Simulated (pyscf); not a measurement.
This saddle point was located with ωB97X-D3(BJ)/def2-SVP in PySCF.

```xyz
8

C     -0.9042     0.5547     0.0110
C     -0.0628    -0.2144    -0.8125
F     -2.3241    -0.6595    -0.1346
H     -1.2459    -0.8785    -0.7210
H     -0.8410     0.4972     1.1012
H     -1.4645     1.4063    -0.3846
H      0.7312    -0.8062    -0.3465
H      0.1020     0.1095    -1.8448
```

Surface: singlet, charge 0. Lowest wavenumbers (cm⁻¹): 1895i, 460, 527, 583, 808.

### Question
Name the species on either side of this saddle.

### Answer
H₃C–CH₂–F (SMILES CCF) ⇌ H₂C=CH₂ (SMILES C=C) + HF (SMILES F), an elimination read from left to right: C–F, C–H broken and F–H formed. At CCSD(T)/def2-TZVPP + ΔMP2(QZVPP) it lies +63.8 kcal/mol from the left side and +48.3 kcal/mol from the right (each side as separated species at their lowest minima found). On the product side the descent ends in a complex, 5.6 kcal/mol under the separated species and 48.2 kcal/mol under the saddle at ωB97X-D3(BJ)/def2-TZVP. This is the saddle that the search found; another between the same sides may lie lower. The CCSD(T) − MP2 part came from the unnamed code, without density fitting, on the same reference.
